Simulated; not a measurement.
Candidates: fluorite PtAl2, B20 (FeSi-type) FeGe, CsCl-type PdIn, L1₂ (Cu3Au-type) Ni3Fe, antifluorite Mg2Sn, L1₂ (Cu3Au-type) Al3Sc. Level: HSE06 (PAW).

The program's runs of these crystals have no spin polarisation, but for B20 (FeSi-type) FeGe, L1₂ (Cu3Au-type) Ni3Fe. Meta-GGA and hybrid levels favour moments, which can bear on fluorite PtAl2, B20 (FeSi-type) FeGe, CsCl-type PdIn, L1₂ (Cu3Au-type) Ni3Fe, L1₂ (Cu3Au-type) Al3Sc.

Density-functional runs with spin start from parallel moments for B20 (FeSi-type) FeGe, parallel moments for L1₂ (Cu3Au-type) Ni3Fe.

Spin–orbit coupling is left out, also for the solids with elements from indium on (fluorite PtAl2, CsCl-type PdIn, antifluorite Mg2Sn); its size isn't shown.

The program's density-functional and Hartree–Fock values are scalar-relativistic unless marked +SOC, with PAW data made under PBE.

Problem. Which of them have a computed lattice constant a between 4.4 and 6.3 Å?

Solution. fluorite PtAl2, B20 (FeSi-type) FeGe. The values: fluorite PtAl2 5.905 Å; B20 (FeSi-type) FeGe 4.804 Å; CsCl-type PdIn 3.270 Å; L1₂ (Cu3Au-type) Ni3Fe 3.559 Å; antifluorite Mg2Sn 6.766 Å; L1₂ (Cu3Au-type) Al3Sc 4.093 Å.
